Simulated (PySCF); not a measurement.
**A series of derivatives of Cyclopropane**

Parent skeleton `[CH2:1]1[CH2:2][CH2:3]1`; one hydrogen on atom 1 is replaced by X. Hydrogens on one atom are averaged.

Method: geometry from PBE0-D3(BJ)/def2-SVP, shielding tensors at PBE0/pcSseg-1 (GIAO), in PySCF (fast rotation and ring inversion assumed for equivalent nuclei, no relativistic terms, a single conformation, no solvent).

Referencing at the same level of theory: 13C (σ = 184.41 ppm), 1H (σ = 31.27 ppm) against TMS.

Parent (X = H): C1 -1.4, C2/C3 -1.4, H(C1) 0.26, H(C2)/H(C3) 0.26 ppm. Effects are Δδ = δ(X) − δ(H), positive for deshielding.

Question: Order these by the shift of C2/C3, most shielded first.
A. X = CONMe2
B. X = isopropenyl
C. X = 4-pyridyl

Answer: B (+8.1 ppm), A (+11.9 ppm), C (+16.4 ppm).

Question: Order these by the shift of H(C2)/H(C3), most shielded first.
A. X = OGeH3
B. X = 4-pyridyl
C. X = CONMe2

Answer: A (+0.22 ppm), C (+0.54 ppm), B (+0.67 ppm).

Question: Order these by the shift of C1, most shielded first.
A. X = CONMe2
B. X = 4-pyridyl
C. X = OGeH3
D. X = BF2
E. X = SSiH3
F. X = NHSiH3

Answer: D (-4.7 ppm), A (+11.2 ppm), E (+15.1 ppm), B (+18.6 ppm), F (+27.5 ppm), C (+53.4 ppm).

Time and hardware: 10 timed runs behind this (PBE0/pcSseg-1 NMR shielding; inputs of 9 to 19 atoms) needed 2.5 to 31 s of wall time each (median 13 s), on one thread of various AMD EPYC and Arm Neoverse processors (where recorded). Some hosts were shared with other jobs.
